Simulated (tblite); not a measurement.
C3H8N (charge +1).
SMILES with atom numbers: `[CH2:1]=[CH:2][CH2:3][NH3+:4]` (hydrogens: H5, H6 on C1; H7 on C2; H8, H9 on C3; H10, H11, H12 on N4)
Bond orders are those of one Lewis drawing.

Computed with GFN2-xTB (tblite), gas phase: Langevin dynamics at 400 K from the optimised GFN2-xTB geometry, time step 0.5 fs, friction 0.01 fs⁻¹, 2000 steps.

Start geometry:
```
atom  x, y, z in Å
C1      1.945    0.067    0.171
C2      0.729   -0.279    0.552
C3     -0.404   -0.497   -0.404
N4     -1.515    0.476   -0.114
H5      2.201    0.219   -0.865
H6      2.742    0.193    0.881
H7      0.501   -0.451    1.594
H8     -0.807   -1.507   -0.298
H9     -0.073   -0.351   -1.433
H10    -2.316    0.331   -0.742
H11    -1.172    1.439   -0.228
H12    -1.829    0.360    0.859
```

The statistics below take the 31 frames saved every 25 fs from 250 to 1000 fs; their kinetic temperature (all 3N coordinates) averages 409 K.

Q: Give the mean, spread and extremes of the bond lengths.

A: 
```csv
bond,start (Å),mean (Å),standard deviation (Å),shortest (Å),longest (Å)
C1=C2,1.320,1.325,0.018,1.290,1.373
C2–C3,1.499,1.514,0.043,1.412,1.643
C3–N4,1.505,1.510,0.037,1.431,1.608
C1–H5,1.077,1.083,0.030,1.024,1.170
C1–H6,1.075,1.081,0.041,0.996,1.163
C2–H7,1.081,1.086,0.029,1.024,1.138
C3–H8,1.092,1.093,0.033,1.008,1.175
C3–H9,1.091,1.096,0.038,1.045,1.177
N4–H10,1.028,1.037,0.031,0.983,1.087
N4–H11,1.029,1.035,0.032,0.970,1.097
N4–H12,1.029,1.034,0.031,0.985,1.099
```

Q: Give the same statistics for bond angles, one of each kind.

A: 
```tsv
angle	start (°)	mean (°)	standard deviation (°)	smallest (°)	largest (°)
C2–C1–H5	122.2	121.9	4.2	113.8	129.4
C2–C1–H6	121.5	120.9	4.3	113.3	128.6
H5–C1–H6	116.2	116.2	4.0	106.4	122.4
C1–C2–C3	123.4	123.3	5.2	114.2	135.1
C1–C2–H7	121.0	120.1	4.7	110.7	129.4
C3–C2–H7	115.6	115.8	5.2	102.6	125.5
C2–C3–N4	110.0	109.8	4.9	99.6	123.9
C2–C3–H8	110.6	110.1	5.3	97.8	119.8
N4–C3–H8	107.8	107.3	4.8	99.0	117.1
N4–C3–H9	108.6	109.0	4.0	103.0	121.2
H8–C3–H9	109.1	110.5	4.1	102.6	117.9
C3–N4–H10	111.5	113.3	6.3	99.1	122.6
C3–N4–H11	109.7	110.9	5.8	101.7	127.5
H10–N4–H11	108.9	108.4	6.4	96.8	121.0
```

Q: How far does each atom move about its mean position (frames aligned on the start, all atoms weighted alike), and what rms force does it feel?

A: 
```tsv
atom	rms displacement (Å)	rms force (eV/Å)
C1	0.22	2.06
C2	0.24	1.99
C3	0.20	2.36
N4	0.15	2.18
H5	0.60	1.04
H6	0.25	1.48
H7	0.61	1.07
H8	0.35	1.16
H9	0.40	1.24
H10	0.42	1.27
H11	0.47	1.27
H12	0.49	1.19
```

The displacements run from 0.15 to 0.61 Å.

Q: Follow the torsion C1–C2–C3–N4 through every second one of these frames.

A: 
| t (fs) | C1–C2–C3–N4 (°) |
| --- | --- |
| 250 | -94 |
| 300 | -95 |
| 350 | -96 |
| 400 | -120 |
| 450 | -159 |
| 500 | -179 |
| 550 | -167 |
| 600 | -144 |
| 650 | -114 |
| 700 | -104 |
| 750 | -121 |
| 800 | -138 |
| 850 | -159 |
| 900 | 177 |
| 950 | 168 |
| 1000 | 174 |

Largest departure from the start value over all these frames: C1–C2–C3–N4 74° (start -119°).

Q: How widely does the potential energy scatter, against a harmonic estimate?

A: Mean 0.55 eV above the start, standard deviation 0.123 eV, range 0.35 to 0.83 eV. For 30 classical harmonic modes at 400 K the canonical values are 30kT/2 = 0.52 eV and kT·√(30/2) = 0.133 eV.

The run is classical and short, so these are rough statistics of one trajectory.

What follows is the cost of the whole dynamics run. On Arm Neoverse V2, one thread, shared host with 96 logical CPUs at a one-minute load of 43, this took 4.4 s and 0.18 GiB of memory at its peak.
